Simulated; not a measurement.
A nudged elastic band was laid between two geometries of H$_{6}$Si$_{2}$ (8 atoms, charge 0, multiplicity 1).

Level of theory: RKS B3LYP-D4/def2-SVP.

```json
{"movable images": "5", "climbing image": "yes", "spring": "5.0 eV/Å²", "optimiser": "quadratic models (default)", "start path": "through a guess of the saddle point", "force threshold": "0.05 eV/Å", "iteration limit": "60", "end points": "relaxed"}
```

Initial state:

```xyz
8
Properties=species:S:1:pos:R:3
Si 0.352 0.016 -0.040
Si 1.021 -0.017 2.216
H -0.148 -0.262 3.111
H 2.026 -1.100 2.433
H 1.640 1.292 2.581
H 1.546 0.209 -0.915
H -0.607 1.134 -0.284
H -0.308 -1.272 -0.409
```

Final state:

```xyz
8
Properties=species:S:1:pos:R:3
Si -0.508 0.400 0.077
Si 1.170 -0.045 2.081
H 0.185 -0.802 2.890
H 2.512 -0.695 2.219
H 1.292 1.389 2.436
H 1.062 -0.309 0.528
H 0.409 1.032 -0.960
H -0.600 -0.971 -0.577
```

(1) Which bonds break or form, and what moves?

(2) What energy profile does the band end with?

(3) What is the geometry of the highest image?

(4) What are the harmonic wavenumbers there?

The band took 10 iterations and roughly 2 core-minutes.

## Answers

(1) Bonds formed: Si2–H6.

(2) The forces met the threshold. The highest image is number 5 of 0 to 6, 190.8 kJ/mol above the first end and 1.5 kJ/mol above the last; the last end lies 189.4 kJ/mol above the first. A vibrational analysis at the climbing image gives one clearly imaginary mode, 274i cm⁻¹: a first-order saddle point.

```json
{"image": "0", "path coordinate (Å)": "0.00", "energy (kJ/mol)": "0.0", "Si2–H6 (Å)": "3.18"}
{"image": "1", "path coordinate (Å)": "0.67", "energy (kJ/mol)": "1.4", "Si2–H6 (Å)": "3.20"}
{"image": "2", "path coordinate (Å)": "1.34", "energy (kJ/mol)": "3.6", "Si2–H6 (Å)": "3.18"}
{"image": "3", "path coordinate (Å)": "2.01", "energy (kJ/mol)": "28.0", "Si2–H6 (Å)": "2.77"}
{"image": "4", "path coordinate (Å)": "2.68", "energy (kJ/mol)": "129.5", "Si2–H6 (Å)": "2.20"}
{"image": "5", "path coordinate (Å)": "3.35", "energy (kJ/mol)": "190.8", "Si2–H6 (Å)": "1.69"}
{"image": "6", "path coordinate (Å)": "3.63", "energy (kJ/mol)": "189.4", "Si2–H6 (Å)": "1.58"}
```

(3) 
```xyz
8
Properties=species:S:1:pos:R:3:forces:R:3
Si -0.398 0.313 0.141 0.02 0.00 0.00
Si 1.104 -0.013 2.063 0.00 0.01 -0.01
H 0.214 -0.809 2.949 0.00 0.00 0.00
H 2.458 -0.656 2.125 0.00 0.00 0.00
H 1.279 1.407 2.464 0.00 0.00 0.01
H 1.145 -0.345 0.403 -0.01 0.00 -0.01
H 0.340 1.113 -0.905 -0.01 -0.01 0.01
H -0.622 -1.011 -0.546 0.00 0.00 0.00
```

(4) 274i, 145, 344, 457, 572, 650, 759, 858, 908, 961, 993, 1250, 1440, 2106, 2127, 2171, 2232, 2257 cm⁻¹.

Time of the run: 2 min on 1 thread of Intel(R) Xeon(R) Platinum 8259CL CPU @ 2.50GHz (Skylake/Cascade Lake), on a shared host, peak memory 0.14 GiB.
